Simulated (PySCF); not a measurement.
1,1-difluoro-2-chlorocyclopropane, C3H3ClF2.
Numbering: `[F:1][C:2]1([F:3])[CH2:4][C@H:5]1[Cl:6]` (hydrogens: H7, H8 on C4; H9 on C5)

The same species was optimised twice, with GFN2-xTB and with PBE0-D3(BJ)/def2-SVP (PySCF), and the same property calculations (PySCF, gas phase) were run on both structures.

| coordinate | GFN2-xTB | PBE0-D3(BJ)/def2-SVP | change |
| --- | --- | --- | --- |
| F1–C2 (Å) | 1.347 | 1.336 | -0.011 |
| C4–C5 (Å) | 1.514 | 1.525 | +0.011 |
| C2–C5 (Å) | 1.494 | 1.483 | -0.011 |
| C2–F3 (Å) | 1.339 | 1.329 | -0.010 |
| C2–C4 (Å) | 1.489 | 1.479 | -0.010 |
| C5–Cl6 (Å) | 1.753 | 1.746 | -0.007 |
| F1–C2–F3 (°) | 108.5 | 110.4 | +1.9 |
| F3–C2–C5 (°) | 121.5 | 119.7 | -1.8 |
| F3–C2–C4 (°) | 120.7 | 119.5 | -1.2 |
| C4–C2–C5 (°) | 61.0 | 62.0 | +1.0 |
| C4–C5–Cl6 (°) | 119.3 | 120.1 | +0.8 |
| C2–C4–C5 (°) | 59.6 | 59.2 | -0.4 |
| C2–C5–Cl6 (°) | 119.6 | 120.1 | +0.5 |
| C2–C5–C4 (°) | 59.3 | 58.9 | -0.4 |

Rotational constants: A = 5552, B = 1920, C = 1741 MHz (GFN2-xTB) against A = 5580, B = 1945, C = 1768 MHz (PBE0-D3(BJ)/def2-SVP). Point groups within 0.08 Å: C1 and C1. Atoms that the bonding makes alike are paired by their places after alignment.

On the GFN2-xTB structure: HOMO (eV) -8.26 [PBE0/pcSseg-1]; LUMO (eV) 0.22 [PBE0/pcSseg-1]; dipole (D) 2.21 [PBE0/pcSseg-1]; GIAO shielding of F1 (ppm) 315.2 [PBE0/pcSseg-1]; GIAO shielding of C2 (ppm) 70.5 [PBE0/pcSseg-1]; GIAO shielding of F3 (ppm) 330.8 [PBE0/pcSseg-1]; GIAO shielding of C4 (ppm) 163.6 [PBE0/pcSseg-1]; GIAO shielding of C5 (ppm) 146.0 [PBE0/pcSseg-1]; GIAO shielding of Cl6 (ppm) 840.3 [PBE0/pcSseg-1].

Question: What do these properties become on the PBE0-D3(BJ)/def2-SVP structure?

Answer: 
```csv
property,level,on GFN2-xTB,on PBE0-D3(BJ)/def2-SVP,change
HOMO (eV),PBE0/pcSseg-1,-8.26,-8.24,+0.02
LUMO (eV),PBE0/pcSseg-1,0.22,0.33,+0.11
dipole (D),PBE0/pcSseg-1,2.21,2.13,-0.08
"energy, GFN2-xTB geometry as zero (kcal/mol)",PBE0/pcSseg-1,0.0,-0.4,-0.4
GIAO shielding of F1 (ppm),PBE0/pcSseg-1,315.2,319.4,+4.2
GIAO shielding of C2 (ppm),PBE0/pcSseg-1,70.5,73.5,+3.0
GIAO shielding of F3 (ppm),PBE0/pcSseg-1,330.8,334.0,+3.2
GIAO shielding of C4 (ppm),PBE0/pcSseg-1,163.6,161.7,-1.9
GIAO shielding of C5 (ppm),PBE0/pcSseg-1,146.0,146.1,+0.1
GIAO shielding of Cl6 (ppm),PBE0/pcSseg-1,840.3,847.5,+7.2
```

The heavy atoms differ by 0.021 Å rms after alignment. Among bonds between heavy atoms F1–C2, C2–F3, C2–C4, C2–C5 and C4–C5 change most and about equally (-0.011 to +0.011 Å). Changes are differences of the printed values. Neither structure is proved a minimum here.

Wall time of the runs with 9 atoms in the input: PBE0/pcSseg-1 NMR shielding, 9.9 s; PBE0-D3(BJ)/def2-SVP geometry optimisation, 22 s. They ran on one thread (processor not recorded). This isn't a like-for-like benchmark.
